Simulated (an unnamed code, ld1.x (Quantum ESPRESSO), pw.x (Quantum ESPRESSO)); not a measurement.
## N (Z = 7): does the TM potential hold in the solid?

ld1.x (Quantum ESPRESSO) 7.5 input, shortened:

```
&input
   title='N', zed=7., rel=1, dft='PBE', iswitch=3,
   config='[He] 2s2 2p3 3d-2'
 /
 &inputp
   pseudotype=2, tm=.true., lloc=2,
   nlcc=.true., rcore=0.60
 /
3
2S  1  0   2.00   0.00  0.85  0.85  0.0
2P  2  1   3.00   0.00  2.50  2.50  0.0
3D  3  2  -2.00  -0.15  2.05  2.05  0.0
 &test
   configts(1)='2s2 2p3'
 /
```

Atomic tests: cutoffs needed: 55 Ry and 140 Ry (the cutoffs (Ry, on a coarse ladder) from which the occupation-weighted sum of valence levels, in a spherical-Bessel basis at the reference potential, stays within 10 and 1 mRy of its value at 400 Ry); ghost test: no extra level below or beside the all-electron valence levels (s, p, d, f tested) (spherical-Bessel basis up to 400 Ry, 20 bohr box); configuration tests: 1 of 7 tests not solved or not reliable.

Crystal test: bcc N in pw.x 7.5, no spin, 18³ k-points, Fermi–Dirac smearing 0.01 Ry, cutoffs 170/680 Ry. The reference is all-electron LAPW (unnamed code) with the same functional, mesh and smearing; V0 and B0 come from Birch–Murnaghan fits to the pressures at five volumes. Errors are pseudo minus all-electron; Δ is the rms difference of the E(V) curves that follow from these fits, minima aligned, over ±6 % about the mean V0. Mesh and smearing are coarse, so the numbers serve the comparison and aren't converged zero-temperature values; the lattice is a test structure that the element need not adopt. Spin polarisation is left out.

| V (Å³/atom) | P all-electron (GPa) | P pseudo (GPa) |
| --- | --- | --- |
| 6.885 | 10.40 | 15.73 |
| 7.066 | 4.82 | 9.85 |
| 7.247 | -0.09 | 4.66 |
| 7.428 | -4.43 | 0.06 |
| 7.609 | -8.24 | -4.01 |

All-electron: a0 = 2.438 Å (V0 = 7.24 Å³/atom), B0 = 184.8 GPa.

Pseudopotential: mean pressure error (GPa): +4.77; a0 (Å): 2.459; a0 error (%): +0.86; B0 error (%): -4.3; Δ (meV/atom): 7.4. The largest radius (2.50 bohr) exceeds half the bond length (2.00 bohr), so the spheres overlap, which is one possible source of error among others. This is a poor potential for the solid. Atomic configuration tests: 1 of 7 tests not solved or not reliable.

Task: At the middle volume, how do free energy and pressure move when the wave cutoff is lowered (ecutrho kept at four times it)?

Result:

| cutoff (Ry) | shift of F (meV/atom) | shift of P (GPa) |
| --- | --- | --- |
| 76 | +68.8 | +0.27 |
| 102 | +47.4 | -1.97 |
| 136 | +9.8 | -1.09 |

Input at the middle volume:

```
&control
  calculation='scf', prefix='x', pseudo_dir='./', outdir='./tmp', tstress=.true., disk_io='none'
/
&system
  ibrav=0, nat=1, ntyp=1, ecutwfc=170, ecutrho=680, nbnd=9,
  occupations='smearing', smearing='fd', degauss=0.01
/
&electrons
  conv_thr=1e-09, mixing_beta=0.4, electron_maxstep=70
/
ATOMIC_SPECIES
N 1.0 N.UPF
CELL_PARAMETERS angstrom
  -1.21908154 1.21908154 1.21908154
  1.21908154 -1.21908154 1.21908154
  1.21908154 1.21908154 -1.21908154
ATOMIC_POSITIONS crystal
N 0.0000 0.0000 0.0000
K_POINTS automatic
18 18 18 0 0 0
```

```bash
pw.x < N.scf.in > N.scf.out
```

Lines of the output:

```
Message from routine setup:
     using ibrav=0 with symmetry is DISCOURAGED, use correct ibrav instead
     lattice parameter (alat)  =       3.9902  a.u.
     unit-cell volume          =      48.9052 (a.u.)^3
     number of electrons       =         5.00
     number of Kohn-Sham states=            9
     kinetic-energy cutoff     =     170.0000  Ry
     charge density cutoff     =     680.0000  Ry
     scf convergence threshold =      1.0E-09
     Exchange-correlation= PBE
     number of k points=   195  Fermi-Dirac smearing, width (Ry)=  0.0100
     iteration #  1     ecut=   170.00 Ry     beta= 0.40
     total energy              =     -19.40044697 Ry
     estimated scf accuracy    <       0.00024406 Ry
     iteration #  2     ecut=   170.00 Ry     beta= 0.40
     total energy              =     -19.40055112 Ry
     estimated scf accuracy    <       0.00009361 Ry
     iteration #  3     ecut=   170.00 Ry     beta= 0.40
     total energy              =     -19.40055933 Ry
     estimated scf accuracy    <       0.00000042 Ry
     iteration #  4     ecut=   170.00 Ry     beta= 0.40
     total energy              =     -19.40055940 Ry
     estimated scf accuracy    <          7.0E-09 Ry
     iteration #  5     ecut=   170.00 Ry     beta= 0.40
     the Fermi energy is     9.2394 ev
!    total energy              =     -19.40055940 Ry
     estimated scf accuracy    <          2.6E-10 Ry
     smearing contrib. (-TS)   =      -0.00252724 Ry
     The total energy is F=E-TS. E is the sum of the following terms:
     one-electron contribution =       3.97187567 Ry
     hartree contribution      =       1.35527569 Ry
     xc contribution           =      -4.97876641 Ry
     ewald contribution        =     -19.74641711 Ry
     convergence has been achieved in   5 iterations
          total   stress  (Ry/bohr**3)                   (kbar)     P=       46.58
     Message from routine punch:
     Nothing written, as per user request (disk_io='none')
```

The run at the middle volume (195 k-points, 5 iterations) took about 32 s on one core of a shared host (Neoverse-V1, 32 threads, 247 GiB, load 27).
